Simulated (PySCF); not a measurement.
Compound: C3H2FNO.
SMILES with atom numbers: `[F:1][c:2]1[cH:3][cH:4][o:5][n:6]1` (hydrogens: H7 on C3; H8 on C4)

Method: PySCF 2.14.0, PBE0-D3(BJ)/def2-SVP geometry optimisation, gas phase.

**Question.** What internal coordinates does the optimisation give?

**Answer.** 
```
 bond  length (Å)     order
F1–C2       1.308    single
C2–C3       1.419  aromatic
C3–C4       1.360  aromatic
C4–O5       1.333  aromatic
O5–N6       1.361  aromatic
C2–N6       1.301  aromatic
C3–H7       1.086    single
C4–H8       1.088    single
```

Orders are formal, as drawn. A selection of angles:
```
   angle  degrees
F1–C2–C3    126.2
F1–C2–N6    120.4
C3–C2–N6    113.4
C2–C3–C4    101.5
C2–C3–H7    128.7
C4–C3–H7    129.8
C3–C4–O5    110.3
C3–C4–H8    133.6
O5–C4–H8    116.2
C4–O5–N6    110.2
C2–N6–O5    104.7
```

The 5-membered ring C2–C3–C4–O5–N6 has internal angles of 101.5° to 113.4° (sum 540°, against 540° for a flat polygon); it is planar, 0.00 Å rms from its mean plane, widest ring torsion 0°. N6 (pyridine-type nitrogen) is bent (angle 104.7°). The 2 C–C bonds span 1.360 Å (C3–C4, aromatic) to 1.419 Å (C2–C3, aromatic), a spread of 0.059 Å. O5 (ring oxygen) is bent (angle 110.2°). The 6 heavy atoms lie in one plane (0.001 Å rms).

Point group: Cs (tolerance 0.08 Å). No PBE0-D3(BJ)/def2-SVP frequencies stand behind this structure, so it isn't proved a minimum.

Run time: the PBE0-D3(BJ)/def2-SVP geometry optimisation behind this (8 atoms in its input) took 27 s on one thread (processor not recorded).
